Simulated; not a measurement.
**drum (HSn)5(YSn)O6(HCO2)6: computed trends**

7 gas-phase species were relaxed and their properties computed with PBE0-D3(BJ)/def2-SVP // PBE-D3(BJ)/def2-SVP. The level after // gave the geometry.

Orbital energies are measured against the vacuum level. In the def2 sets, heavy atoms carry core potentials.

A: drum (HSn)5(Sn)O6(HCO2)6, radical (41 atoms, charge 0, multiplicity 2)
B: drum (HSn)5(ethylSn)O6(HCO2)6 (48 atoms, charge 0, multiplicity 1)
C: drum (HSn)5(phenylSn)O6(HCO2)6 (52 atoms, charge 0, multiplicity 1)
D: drum (HSn)5(2,2,2-trifluoroethylSn)O6(HCO2)6 (48 atoms, charge 0, multiplicity 1)
E: drum (HSn)5(cyclopentylSn)O6(HCO2)6 (55 atoms, charge 0, multiplicity 1)
F: drum (HSn)5(but-3-enylSn)O6(HCO2)6 (52 atoms, charge 0, multiplicity 1)
G: drum (HSn)5(methylSn)O6(HCO2)6 (45 atoms, charge 0, multiplicity 1)

| species | HOMO (eV) | LUMO (eV) | HOMO–LUMO gap (eV) | dipole moment (D) |
|---|---|---|---|---|
| A | – | – | – | 0.30 |
| B | -7.81 | -1.71 | 6.09 | 1.27 |
| C | -7.47 | -1.72 | 5.74 | 1.32 |
| D | -8.28 | -1.86 | 6.42 | 1.54 |
| E | -7.67 | -1.70 | 5.96 | 1.55 |
| F | -7.44 | -1.76 | 5.69 | 1.06 |
| G | -8.08 | -1.72 | 6.36 | 1.04 |

The HOMO runs from -8.28 eV (D) to -7.44 eV (F), a spread of 0.84 eV. The LUMO runs from -1.86 eV (D) to -1.70 eV (E), a spread of 0.16 eV. The HOMO–LUMO gap runs from 5.69 eV (F) to 6.42 eV (D), a spread of 0.73 eV. The dipole moment runs from 0.30 D (A) to 1.55 D (E), with D close behind at 1.54 D; each value is for the one conformer that was relaxed.

PBE-D3(BJ)/def2-SVP minus the first level at the same geometries, species by species (eV):

| species | HOMO–LUMO gap |
|---|---|
| A | – |
| B | -2.09 |
| C | -1.78 |
| D | -2.32 |
| E | -2.05 |
| F | -1.93 |
| G | -2.21 |

The mean shift of the HOMO–LUMO gap is -2.07 eV.

Derived quantity: electronic energy of homolysis of the metal–ligand bond (relaxed doublet parts, no counterpoise, zero-point or spin–orbit term), in kcal/mol. Level 1: PBE0-D3(BJ)/def2-SVP // PBE-D3(BJ)/def2-SVP. Level 2: PBE-D3(BJ)/def2-SVP.

```json
[
 {"case": "cyclopentyl", "level 1": "65.7", "level 2": "62.2"},
 {"case": "ethyl", "level 1": "70.0", "level 2": "66.8"},
 {"case": "but-3-enyl", "level 1": "71.3", "level 2": "68.3"},
 {"case": "methyl", "level 1": "73.5", "level 2": "70.4"},
 {"case": "2,2,2-trifluoroethyl", "level 1": "76.7", "level 2": "73.3"},
 {"case": "phenyl", "level 1": "82.5", "level 2": "77.8"}
]
```

At level 1 the values run from 65.7 to 82.5 kcal/mol. Level 2 differs from level 1 by 3.5 kcal/mol on average, and both put the cases in the same order. In def2-SVP the basis set superposition error makes bonds too strong.

Limits: lone species in the gas phase, one start for each with no search for lower structures at the DFT level, no frequency check at the DFT level, no zero-point, thermal or spin–orbit terms unless named.

Codes: unnamed code.
